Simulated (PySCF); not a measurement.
Match the calculated data to a structure.

| technique | computed result |
| --- | --- |
| NMR, other nuclei | isotropic shieldings of nuclei other than C and H, by class: 60 (1 N) ppm [GIAO PBE0/pcSseg-1] |
| Dipole | 3.89 D [PBE0/pcSseg-1] |
| Rotational structure | rotational constants A, B, C: 8.014, 4.412, 3.151 GHz [GFN2-xTB] |
| 1H NMR | chemical shifts (computed TMS as zero) by class: 3.65 (1 H), 1.44 (6 H) ppm [GIAO PBE0/pcSseg-1] |
| 13C NMR | chemical shifts (computed TMS as zero) by class: 180.0 (1 C), 43.5 (1 C), 26.9 (2 C) ppm [GIAO PBE0/pcSseg-1] |

Gas-phase values; electronic properties from PySCF, density fitting. Levels stand in brackets. Geometry: GFN2-xTB; no solvent, vibrations or thermal averaging. NMR values are class means; diastereotopic atoms form classes of their own.

**Question.** Which candidate is it?
A. `[C-]#[N+]C(C)C`
B. `[C-]#[N+]CCC`
C. `N#CC1CC1`
D. `[C-]#[N+]C(C)(C)C`

**Answer.** A. It is `[C-]#[N+]C(C)C`. Numbering: `[C-:1]#[N+:2][CH:3]([CH3:4])[CH3:5]`. 4 carbons fall into 3 classes; from least to most shielded: isocyanide carbon [C1] (180.0 ppm), sp3 carbon bound to nitrogen [C3] (43.5 ppm), methyl carbon [C4/C5] (26.9 ppm, 2 C). Hydrogen classes from least to most shielded: 1 H on an sp3 carbon bound to nitrogen, C3 (3.65 ppm), 6 H on 2 methyl carbons, C4/C5 (1.44 ppm, a mean of values up to 0.7 ppm apart in this geometry). The other shieldings belong to: 60 ppm, isocyanide nitrogen [N2]. The optimised geometry has point group Cs and is an asymmetric top.

The others, at the same levels:
- `[C-]#[N+]CCC` fails: it has 4 carbon classes against 3; its computed 13C shifts are 181.9 (1 C), 42.4 (1 C), 28.5 (1 C), 13.5 (1 C) ppm, 1H shifts are 3.46 (2 H), 1.64 (2 H), 1.28 (3 H) ppm and rotational constant A is 10.517 GHz (against 8.014 GHz).
- `[C-]#[N+]C(C)(C)C` fails: it has 9 hydrogens where the 1H data count 7; its computed 13C shifts are 178.7 (1 C), 48.7 (1 C), 33.6 (3 C) ppm, 1H shifts are 1.49 (9 H) ppm and rotational constant A is 4.542 GHz (against 8.014 GHz).
- `N#CC1CC1` fails: it has 5 hydrogens where the 1H data count 7; its computed 13C shifts are 126.7 (1 C), 10.1 (2 C), -2.8 (1 C) ppm, 1H shifts are 1.12 (1 H), 0.94 (2 H), 0.89 (2 H) ppm and rotational constant A is 16.007 GHz (against 8.014 GHz).

Each candidate is one conformer, not necessarily the lowest. Dipoles, sizes and rotational constants follow the conformer. The torsions of the flexible species, by atom-mapped SMILES:
- `[C-:1]#[N+:2][CH2:3][CH2:4][CH3:5]`: N2–C3–C4–C5 -66°

Timing: 4 timed runs behind this (PBE0/pcSseg-1 NMR shielding; inputs of 10 to 15 atoms) needed 6.9 to 11 s of wall time each, on one thread (processor not recorded).
